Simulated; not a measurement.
Nudged elastic band run: C$_{4}$H$_{9}$N

The input (input.yaml):

```yaml
crystal:
  periodic: [false, false, false]
  atoms:
    - { symbol: C, position_ang: [-1.322197, 0.305506, 0.761375] }
    - { symbol: C, position_ang: [0.169473, 0.187341, 0.389813] }
    - { symbol: C, position_ang: [0.575669, -1.263293, 0.113845] }
    - { symbol: C, position_ang: [0.482511, 1.136342, -0.755185] }
    - { symbol: "N", position_ang: [0.990093, 0.894938, -1.896609] }
    - { symbol: H, position_ang: [-1.601996, 1.344715, 0.969179] }
    - { symbol: H, position_ang: [-1.957332, -0.05594, -0.056045] }
    - { symbol: H, position_ang: [-1.54755, -0.288468, 1.653963] }
    - { symbol: H, position_ang: [0.749746, 0.553687, 1.252292] }
    - { symbol: H, position_ang: [1.644745, -1.349826, -0.11254] }
    - { symbol: H, position_ang: [0.013402, -1.681294, -0.730489] }
    - { symbol: H, position_ang: [0.370304, -1.890078, 0.987907] }
    - { symbol: H, position_ang: [0.216557, 2.182871, -0.554572] }
    - { symbol: H, position_ang: [1.203674, -0.105701, -1.994034] }
basis:
  gaussian: { orbitals: "6-31G*" }
hamiltonian:
  xc: b3lyp
neb:
  order_check: false
  images: 7
  f_tol: 0.03
  max_iterations: 23
  final_atoms:
    - { symbol: C, position_ang: [-1.32090902, 0.30247976, 0.76217342] }
    - { symbol: C, position_ang: [0.17063092, 0.10902317, 0.41962293] }
    - { symbol: C, position_ang: [0.53683611, -1.36784608, 0.25571375] }
    - { symbol: C, position_ang: [0.52700157, 0.94415206, -0.78880191] }
    - { symbol: "N", position_ang: [1.04809171, 0.44698907, -1.83850426] }
    - { symbol: H, position_ang: [-1.57435389, 1.36206101, 0.88821478] }
    - { symbol: H, position_ang: [-1.95726672, -0.1043001, -0.03285714] }
    - { symbol: H, position_ang: [-1.57245384, -0.2147783, 1.69453406] }
    - { symbol: H, position_ang: [0.7515087, 0.52842953, 1.25863105] }
    - { symbol: H, position_ang: [1.599889, -1.48816503, 0.0279348] }
    - { symbol: H, position_ang: [-0.02529329, -1.82092121, -0.56719139] }
    - { symbol: H, position_ang: [0.3089225, -1.92041276, 1.17416377] }
    - { symbol: H, position_ang: [0.28866556, 2.01643112, -0.68421803] }
    - { symbol: H, position_ang: [1.20582968, 1.17765775, -2.54051581] }
  initial_path:
    images:
      - { positions_ang: [[-1.322197, 0.305506, 0.761375], [0.169473, 0.187341, 0.389813], [0.575669, -1.263293, 0.113845], [0.482511, 1.136342, -0.755185], [0.990093, 0.894938, -1.896609], [-1.601996, 1.344715, 0.969179], [-1.957332, -0.05594, -0.056045], [-1.54755, -0.288468, 1.653963], [0.749746, 0.553687, 1.252292], [1.644745, -1.349826, -0.11254], [0.013402, -1.681294, -0.730489], [0.370304, -1.890078, 0.987907], [0.216557, 2.182871, -0.554572], [1.203674, -0.105701, -1.994034]] }
      - { positions_ang: [[-1.30656213, 0.27268917, 0.70363181], [0.17947933, 0.17096702, 0.40529937], [0.5951806, -1.27709376, 0.17109361], [0.56880795, 1.0892003, -0.74240536], [0.86234824, 0.84710661, -1.91212955], [-1.60847276, 1.32912922, 0.86498553], [-1.90550365, -0.10070476, -0.13150699], [-1.57324004, -0.28435806, 1.59022351], [0.7204414, 0.56169563, 1.29123117], [1.67870111, -1.35384279, -0.00764275], [0.0762754, -1.71628108, -0.67387161], [0.37768, -1.88749373, 1.05552363], [0.50621791, 2.0892458, -0.53243198], [0.81574562, 0.23054042, -2.05310038]] }
      - { positions_ang: [[-1.29092725, 0.23987234, 0.64588861], [0.18948566, 0.15459305, 0.42078574], [0.61469221, -1.29089452, 0.22834222], [0.65510491, 1.04205859, -0.72962572], [0.73460348, 0.79927522, -1.9276501], [-1.61494953, 1.31354345, 0.76079206], [-1.85367529, -0.14546951, -0.20696899], [-1.59893008, -0.28024812, 1.52648402], [0.69113681, 0.56970426, 1.33017035], [1.71265723, -1.35785958, 0.0972545], [0.1391488, -1.75126816, -0.61725422], [0.385056, -1.88490947, 1.12314025], [0.79587881, 1.9956206, -0.51029196], [0.42781725, 0.56678185, -2.11216677]] }
      - { positions_ang: [[-1.27529238, 0.20705551, 0.58814542], [0.19949199, 0.13821907, 0.43627211], [0.63420381, -1.30469527, 0.28559083], [0.74140186, 0.99491689, -0.71684609], [0.60685872, 0.75144384, -1.94317065], [-1.62142629, 1.29795767, 0.65659859], [-1.80184694, -0.19023427, -0.28243098], [-1.62462012, -0.27613817, 1.46274453], [0.66183221, 0.5777129, 1.36910952], [1.74661334, -1.36187638, 0.20215176], [0.2020222, -1.78625524, -0.56063683], [0.392432, -1.8823252, 1.19075688], [1.08553972, 1.9019954, -0.48815193], [0.03988887, 0.90302327, -2.17123315]] }
      - { positions_ang: [[-1.2596575, 0.17423868, 0.53040223], [0.20949832, 0.12184509, 0.45175848], [0.65371542, -1.31849603, 0.34283944], [0.82769881, 0.94777518, -0.70406645], [0.47911395, 0.70361245, -1.9586912], [-1.62790306, 1.28237189, 0.55240512], [-1.75001858, -0.23499903, -0.35789298], [-1.65031016, -0.27202823, 1.39900504], [0.63252762, 0.58572153, 1.40804869], [1.78056946, -1.36589317, 0.30704901], [0.2648956, -1.82124232, -0.50401944], [0.399808, -1.87974093, 1.2583735], [1.37520063, 1.8083702, -0.46601191], [-0.3480395, 1.2392647, -2.23029954]] }
      - { positions_ang: [[-1.27497038, 0.20629895, 0.58834503], [0.19978147, 0.11863961, 0.44372459], [0.62449559, -1.33083354, 0.32105802], [0.7525245, 0.9468694, -0.72525031], [0.62135839, 0.6394566, -1.92864446], [-1.61451577, 1.30229417, 0.63635753], [-1.80183062, -0.2023243, -0.27663402], [-1.63084608, -0.25771575, 1.47288729], [0.66227289, 0.57139853, 1.37069428], [1.73539934, -1.39646113, 0.23727046], [0.19234838, -1.82116204, -0.51981243], [0.37708662, -1.88990889, 1.23732107], [1.10356686, 1.86038543, -0.52056344], [0.04042779, 1.22386296, -2.30785361]] }
      - { positions_ang: [[-1.29028326, 0.23835922, 0.64628782], [0.19006462, 0.11543413, 0.4356907], [0.59527577, -1.34317105, 0.2992766], [0.67735019, 0.94596362, -0.74643418], [0.76360283, 0.57530076, -1.89859773], [-1.60112847, 1.32221645, 0.72030995], [-1.85364265, -0.16964957, -0.19537506], [-1.611382, -0.24340327, 1.54676955], [0.69201816, 0.55707553, 1.33333987], [1.69022923, -1.4270291, 0.16749191], [0.11980115, -1.82108176, -0.53560542], [0.35436525, -1.90007684, 1.21626863], [0.83193309, 1.91240066, -0.57511497], [0.42889509, 1.20846122, -2.38540767]] }
      - { positions_ang: [[-1.30559614, 0.27041949, 0.70423062], [0.18034777, 0.11222865, 0.42765681], [0.56605594, -1.35550856, 0.27749517], [0.60217588, 0.94505784, -0.76761804], [0.90584727, 0.51114492, -1.86855099], [-1.58774118, 1.34213873, 0.80426236], [-1.90545469, -0.13697483, -0.1141161], [-1.59191792, -0.22909079, 1.6206518], [0.72176343, 0.54275253, 1.29598546], [1.64505912, -1.45759706, 0.09771335], [0.04725393, -1.82100148, -0.55139841], [0.33164388, -1.9102448, 1.1952162], [0.56029933, 1.96441589, -0.6296665], [0.81736239, 1.19305949, -2.46296174]] }
      - { positions_ang: [[-1.32090902, 0.30247976, 0.76217342], [0.17063092, 0.10902317, 0.41962293], [0.53683611, -1.36784608, 0.25571375], [0.52700157, 0.94415206, -0.78880191], [1.04809171, 0.44698907, -1.83850426], [-1.57435389, 1.36206101, 0.88821478], [-1.95726672, -0.1043001, -0.03285714], [-1.57245384, -0.2147783, 1.69453406], [0.7515087, 0.52842953, 1.25863105], [1.599889, -1.48816503, 0.0279348], [-0.02529329, -1.82092121, -0.56719139], [0.3089225, -1.92041276, 1.17416377], [0.28866556, 2.01643112, -0.68421803], [1.20582968, 1.17765775, -2.54051581]] }
```

Run as:

```bash
$ dft run input.yaml --threads 2 --pin off --max-ram 3072MiB --backend cpu --events-out ev --progress --plain --runs-dir out
```

Output, in part (warnings, iteration lines):

```
NEB end point (image 0): max|allowed force component| = 4.071e-3 eV/Å (the criterion of neb.relax_end_points is 1.000e-2)
NEB end point (image 8): max|allowed force component| = 1.404e-2 eV/Å (the criterion of neb.relax_end_points is 1.000e-2)
NEB iter   1: max|band force component| = 2.062e2 eV/Å  barrier→ = 41.6687 eV  barrier← = 41.6904 eV  Δτ_max = 0.1993 Å  (241 SCF iters)
NEB iter   2: max|band force component| = 4.929e1 eV/Å  barrier→ = 9.0733 eV  barrier← = 9.0950 eV  Δτ_max = 0.1977 Å  (224 SCF iters)
NEB iter   3: max|band force component| = 2.977e1 eV/Å  barrier→ = 5.0626 eV  barrier← = 5.0843 eV  Δτ_max = 0.1993 Å  (201 SCF iters)
NEB iter   4: max|band force component| = 1.303e1 eV/Å  barrier→ = 1.8970 eV  barrier← = 1.9187 eV  Δτ_max = 0.1986 Å  (200 SCF iters)
NEB iter   5: max|band force component| = 7.357e0 eV/Å  barrier→ = 1.3463 eV  barrier← = 1.3681 eV  Δτ_max = 0.1989 Å  (193 SCF iters)
NEB iter   6: max|band force component| = 3.972e0 eV/Å  barrier→ = 1.2035 eV  barrier← = 1.2253 eV  Δτ_max = 0.2000 Å  (194 SCF iters)
NEB iter   7: max|band force component| = 1.655e0 eV/Å  barrier→ = 1.5381 eV  barrier← = 1.5598 eV  Δτ_max = 0.1986 Å  (194 SCF iters)
NEB iter   8: max|band force component| = 1.930e0 eV/Å  barrier→ = 1.5041 eV  barrier← = 1.5259 eV  Δτ_max = 0.1021 Å  (196 SCF iters)
NEB iter   9: max|band force component| = 3.004e0 eV/Å  barrier→ = 1.3737 eV  barrier← = 1.3954 eV  Δτ_max = 0.0502 Å  (195 SCF iters)
NEB iter  10: max|band force component| = 1.260e0 eV/Å  barrier→ = 1.2822 eV  barrier← = 1.3039 eV  Δτ_max = 0.0996 Å  (192 SCF iters)
NEB iter  11: max|band force component| = 1.239e0 eV/Å  barrier→ = 1.2402 eV  barrier← = 1.2620 eV  Δτ_max = 0.0996 Å  (200 SCF iters)
NEB iter  12: max|band force component| = 1.433e0 eV/Å  barrier→ = 1.0370 eV  barrier← = 1.0587 eV  Δτ_max = 0.0993 Å  (189 SCF iters)
NEB iter  13: max|band force component| = 1.484e0 eV/Å  barrier→ = 0.8298 eV  barrier← = 0.8515 eV  Δτ_max = 0.2000 Å  (193 SCF iters)
NEB iter  14: max|band force component| = 1.763e0 eV/Å  barrier→ = 0.8661 eV  barrier← = 0.8878 eV  Δτ_max = 0.1996 Å  (194 SCF iters)
NEB iter  15: max|band force component| = 2.003e0 eV/Å  barrier→ = 0.9161 eV  barrier← = 0.9378 eV  Δτ_max = 0.1988 Å  (192 SCF iters)
NEB iter  16: max|band force component| = 1.971e0 eV/Å  barrier→ = 0.8426 eV  barrier← = 0.8643 eV  Δτ_max = 0.1998 Å  (196 SCF iters)
NEB iter  17: max|band force component| = 1.768e0 eV/Å  barrier→ = 0.6738 eV  barrier← = 0.6956 eV  Δτ_max = 0.2000 Å  (194 SCF iters)
NEB iter  18: max|band force component| = 2.170e0 eV/Å  barrier→ = 0.6720 eV  barrier← = 0.6938 eV  Δτ_max = 0.2000 Å  (196 SCF iters)
NEB iter  19: max|band force component| = 2.434e0 eV/Å  barrier→ = 0.6993 eV  barrier← = 0.7210 eV  Δτ_max = 0.1994 Å  (199 SCF iters)
NEB iter  20: max|band force component| = 2.145e0 eV/Å  barrier→ = 0.6179 eV  barrier← = 0.6397 eV  Δτ_max = 0.2000 Å  (197 SCF iters)
NEB iter  21: max|band force component| = 1.117e0 eV/Å  barrier→ = 0.9052 eV  barrier← = 0.9269 eV  Δτ_max = 0.2000 Å  (188 SCF iters)
NEB iter  22: max|band force component| = 1.209e0 eV/Å  barrier→ = 1.4881 eV  barrier← = 1.5099 eV  Δτ_max = 0.2000 Å  (192 SCF iters)
NEB iter  23: max|band force component| = 1.924e0 eV/Å  barrier→ = 1.7779 eV  barrier← = 1.7996 eV  Δτ_max = 0.2000 Å  (191 SCF iters)
Error: NEB band did not converge after 23 iterations: max|band force component| = 1.92e0 eV/Å (threshold 3.0e-2); raise `neb.max_iterations` in a new run, which can start from the last band evaluated (`neb.initial_path`, with `crystal.atoms` and `neb.final_atoms` set to its first and last images), …
```

It did not converge within its limit. The band didn't meet its force threshold, so its energies are provisional: the largest band force was still 1.92 eV/Å, and over the last iterations the top moved between 0.91 and 1.78 eV.

Final band (atoms are numbered from 1 in the order of the input):

```
image  path coordinate (Å)  energy (kJ/mol)  dihedral C2–C4–N5–H14 (°)
    0                 0.00              0.0                          0
    1                 1.12              4.9                         -2
    2                 2.24              8.8                          2
    3                 3.36            171.5                       -174
    4                 4.74             76.4                          0
    5                 6.31              1.1                          0
    6                 7.87             -1.8                       -178
    7                 9.42              5.9                        180
    8                10.98             -2.1                        180
```

Run time: 14 min on 2 threads of AMD EPYC 7571, with other jobs on the host, peak memory 0.21 GiB.
